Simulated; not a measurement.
Ideal-gas functions of BClH$_{2}$O (`OBCl`) at 400 K and 1 bar, from a frequency run at PBE0-D4/def2-TZVP.

Molar mass 64.28 g/mol, point group Cs (symmetry number 1), electronic degeneracy 1, moments of inertia 9.169, 89.366, 98.535 u Å². Harmonic wavenumbers (cm⁻¹, unscaled): 384, 643, 747, 869, 1007, 1155, 1370, 2692, 3849.

Use S(trans) = R[1.5 ln M + 2.5 ln T − 1.1517]; rotational temperatures θ = 24.2544 K / I; S(rot) = R[ln(√π/σ · √(T³/θAθBθC)) + 1.5]; for each mode x = 1.438777 ν̃/T, S = R[x/(eˣ − 1) − ln(1 − e⁻ˣ)] and H = RT x/(eˣ − 1); 1 cm⁻¹ = 0.0119627 kJ/mol; R = 8.31446 J/(mol·K).

**Question.** By hand: the entropy, in J/(mol·K).

**Answer.** Translation 166.9. Rotation: θ = 2.6453, 0.2714, 0.2462 K, giving 99.2. Vibration, mode by mode: 6.26, 2.98, 2.22, 1.57, 1.05, 0.68, 0.36, 0.01, 0.00, in all 15.1. Electronic 0.0. Sum 281.2 J/(mol·K).

**Question.** By hand: H − E and G − E in kJ/mol, counted from the electronic energy.

**Answer.** Zero-point energy ½ × 12716 × 0.0119627 = 76.1; thermal vibration 4.2; translation, rotation and pV give 4 RT = 13.3. H − E = 93.6 kJ/mol, and G − E = 93.6 − 400 × 281.2/1000 = -18.9 kJ/mol.

Vibration gives 5 % of the entropy. The sum counts one conformer and one mirror image; others add a mixing term.

Wall times of runs on this molecule (5 atoms): PBE0-D4/def2-TZVP relaxation, 8.5 s; PBE0-D4/def2-TZVP vibrational analysis, 42 s. They ran on 2 threads (processor not recorded). The program was a development build.
